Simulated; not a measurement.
The input, for the program:

```yaml
crystal:
  periodic: [false, false, false]
  atoms:
    - {symbol: Al, position_ang: [0.000000, 0.000000, 2.238600]}
    - {symbol: Al, position_ang: [0.000000, 0.000000, -0.316100]}
    - {symbol: O, position_ang: [0.000000, 0.000000, -1.922500]}
basis:
  gaussian: {orbitals: cc-pVDZ}
magnetization: {spin_polarized: true, initial_magnetization: 2}
correlation: {method: mp2, electrons: valence}
```

```sh
$ dft run in.yaml --threads 1 --pin off --events-out ev --progress --plain --max-ram 2393MiB
```

The program prints:

```
491 factors; integrals over basis functions are off by at most 7.3e-4 eV
mean field evaluation 1: about -15192.6307 eV, gradient 3.7e1 eV
mean field evaluation 2: about -15192.6349 eV, gradient 3.7e1 eV
mean field evaluation 4: about -15200.0866 eV, gradient 4.9e0 eV
mean field evaluation 8: about -15200.7828 eV, gradient 4.7e-1 eV
mean field evaluation 16: about -15200.8075 eV, gradient 2.7e-6 eV
mean field evaluation 32: about -15200.7329 eV, gradient 7.9e-5 eV
mean field evaluation 64: about -15200.6692 eV, gradient 2.8e-1 eV
mean field evaluation 96: about -15200.7554 eV, gradient 7.3e-2 eV
mean field evaluation 128: about -15200.6288 eV, gradient 5.0e-1 eV
mean field evaluation 160: about -15200.6032 eV, gradient 1.0e0 eV
mean field evaluation 192: about -15200.1374 eV, gradient 1.8e0 eV
mean field evaluation 224: about -15141.5394 eV, gradient 1.0e2 eV
mean field -15200.80754087 eV, -558.6193736495 hartree, gradient 2.7e-6 eV, S^2 2.020051; 13 other end points of the search recorded, 0 dependent functions left out
11 core orbitals not correlated: weight in the atoms' cores, before any rotation towards them, 1.000 or more for the frozen orbitals, at most 0.000 for the correlated occupied ones
reference -15200.80754087 eV, -558.6193736495 hartree; 7, 5 occupied and 32, 34 virtual orbitals, 491 factors
second order -7.79754068 eV of doubles, -0.00000000 eV of singles
Total energy: -15208.60508155 eV, -558.9059279843 hartree
```

Ran on 1 thread of Arm Neoverse V1, shared host: 4.4 s wall, 0.16 GiB peak host memory.
